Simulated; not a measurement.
The gradient vanishes at this geometry of C(O)H2 (point group C2v).

```xyz
4

C     -0.0108     0.0000     0.0000
H     -0.5940     0.0000     0.9394
H     -0.5940     0.0000    -0.9394
O      1.1987     0.0000     0.0000
```
Charge 0, spin multiplicity 1.

### Question
Minimum or saddle, according to frozen-core CCSD(T)/def2-TZVP, restricted?

### Answer
Minimum. Modes (cm⁻¹): 1188, 1271, 1536, 1773, 2922, 2993.
